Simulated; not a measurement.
**AlH4 (doublet): inputs that go wrong at distance Al1–H5 = 2.910 Å**

1 input is run for AlH4 (doublet) as typed; the log has to tell whether the result can be used and what must change.

Method: the settings change from run to run; program: unnamed code, Gaussian basis.

**1. What is computed**

The geometry derives from a PBE0/def2-TZVP stationary point (not a proven minimum). One bond is set to the value named and the two fragments are kept rigid.

5 atoms, charge 0, spin multiplicity 2.

Atoms are counted from 1 here; the program's logs count them from 0.

Bond lengths: Al1–H4 1.595 Å, H2–H3 0.766 Å.

**2. Input 1**

File in.yaml:

```yaml
crystal:
  periodic: [false, false, false]
  atoms:
    - {symbol: Al, position_ang: [0.427368, 0.038761, 1.987553]}
    - {symbol: H, position_ang: [0.427368, 0.038761, 1.987553]}
    - {symbol: H, position_ang: [-0.338420, 0.028053, 1.958170]}
    - {symbol: H, position_ang: [0.711947, 1.420269, -0.187016]}
    - {symbol: H, position_ang: [1.373302, -2.480381, -0.252317]}
basis:
  gaussian: {orbitals: def2-mTZVP}
magnetization: {spin_polarized: false, initial_magnetization: 1}
correlation: {method: fic_nevpt4_sd, electrons: outside_noble_gas, active_space: {window: {electrons: 1, orbitals: 2}}}
scf: {lower_state_search: full}
```

Launch:

```sh
> dft run in.yaml --threads 1 --pin off --events-out ev --progress --plain --max-ram 2393MiB
```

Output:

```text
Error: two nuclei lie on one point
```

It took 0.03 s on 1 thread of Arm Neoverse V2, shared host.

What is wrong: The run was refused. One atom lies on top of another. The shortest distance is 0.00 Å, against 0.77 Å in the geometry of step 1. Cure: restore its position.

**3. Summary**

```tsv
input	level	ended	cause	time
1	NEVPT4(SD)(1,2)/def2-mTZVP	refused	one atom lies on top of another	0.03 s
```

1 refused.
